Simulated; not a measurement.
in.yaml

```yaml
crystal:
  periodic: [false, false, false]
  atoms:
    - {symbol: Al, position_ang: [0.084376, 0.005225, 1.749764]}
    - {symbol: C, position_ang: [-0.080498, 0.013599, -0.086342]}
    - {symbol: P, position_ang: [-0.003878, -0.018825, -1.663422]}
basis:
  gaussian: {orbitals: cc-pVDZ}
magnetization: {spin_polarized: true, initial_magnetization: 2}
correlation: {method: ccsdt_q, electrons: outside_noble_gas}
```

```sh
$ dft run in.yaml --threads 1 --pin off --events-out ev --progress --plain --max-ram 2393MiB
```

The program prints:

```
926 factors; integrals over basis functions are off by at most 1.3e-7 eV
mean field evaluation 1: about -16878.7449 eV, gradient 1.8e1 eV
mean field evaluation 2: about -16878.7510 eV, gradient 1.8e1 eV
mean field evaluation 4: about -16881.3977 eV, gradient 3.2e0 eV
mean field evaluation 8: about -16882.3054 eV, gradient 6.7e-1 eV
mean field evaluation 16: about -16882.4603 eV, gradient 2.3e-2 eV
mean field evaluation 32: about -16882.4601 eV, gradient 5.5e-4 eV
mean field evaluation 64: about -16881.9075 eV, gradient 2.6e0 eV
mean field evaluation 96: about -16881.3894 eV, gradient 2.7e-1 eV
mean field evaluation 128: about -16881.4084 eV, gradient 1.9e-6 eV
mean field evaluation 160: about -16882.4558 eV, gradient 1.0e-2 eV
...
mean field -16882.46008109 eV, -620.4189646378 hartree, gradient 1.5e-6 eV, S^2 2.556507; 19 other end points of the search recorded, 0 dependent functions left out
determinant -16882.46008109 eV, -620.4189646378 hartree, with singles and doubles -16889.93138824 eV, -620.6935301113 hartree
determinant -16882.45404342 eV, -620.4187427574 hartree, with singles and doubles -16889.92366016 eV, -620.6932461094 hartree
determinant -16881.42911931 eV, -620.3810774911 hartree, with singles and doubles -16888.69059804 eV, -620.6479319123 hartree
determinant -16881.40842607 eV, -620.3803170286 hartree, with singles and doubles -16888.68075857 eV, -620.6475703186 hartree
determinant -16880.68324456 eV, -620.3536670995 hartree, with singles and doubles -16888.07214804 eV, -620.6252042942 hartree
determinant -16880.68317890 eV, -620.3536646865 hartree, with singles and doubles -16888.06690722 eV, -620.6250116973 hartree
determinant -16879.41213027 eV, -620.3069545109 hartree, with singles and doubles -16886.43187296 eV, -620.5649252965 hartree
determinant -16882.46008109 eV, -620.4189646378 hartree, with singles and doubles -16889.94168048 eV, -620.6939083439 hartree
determinant -16882.45404342 eV, -620.4187427574 hartree, with singles and doubles -16889.93384835 eV, -620.6936205185 hartree
11 core orbitals not correlated: weight in the atoms' cores, before any rotation towards them, 1.000 or more for the frozen orbitals, at most 0.000 for the correlated occupied ones
reference -16882.46008109 eV, -620.4189646378 hartree; 7, 5 occupied and 32, 34 virtual orbitals, 926 factors
second order -6.21439933 eV of doubles, -0.00000000 eV of singles
...
cycle  16  -7.99233361 eV  change    3.4e-5 eV  update   5.2e-5
cycle  17  -7.99231591 eV  change    1.8e-5 eV  update   3.3e-5
cycle  18  -7.99225355 eV  change    6.2e-5 eV  update   2.2e-5
cycle  19  -7.99220651 eV  change    4.7e-5 eV  update   1.4e-5
cycle  20  -7.99219417 eV  change    1.2e-5 eV  update   9.0e-6
cycle  21  -7.99219247 eV  change    1.7e-6 eV  update   6.0e-6
cycle  22  -7.99219669 eV  change   -4.2e-6 eV  update   4.3e-6
cycle  23  -7.99220428 eV  change   -7.6e-6 eV  update   3.0e-6
cycle  24  -7.99220718 eV  change   -2.9e-6 eV  update   1.9e-6
cycle  25  -7.99220772 eV  change   -5.4e-7 eV  update   1.3e-6
perturbative correction -0.06058860 eV, -0.0022265899 hartree
Total energy: -16890.51287741 eV, -620.7148994441 hartree
```

The determinant's ⟨S²⟩ is 2.56 against 2.00 for a pure state. The T1 diagnostic is 0.091.

Ran on 1 thread of Arm Neoverse V2, shared host: 77 s wall, 0.46 GiB peak host memory.
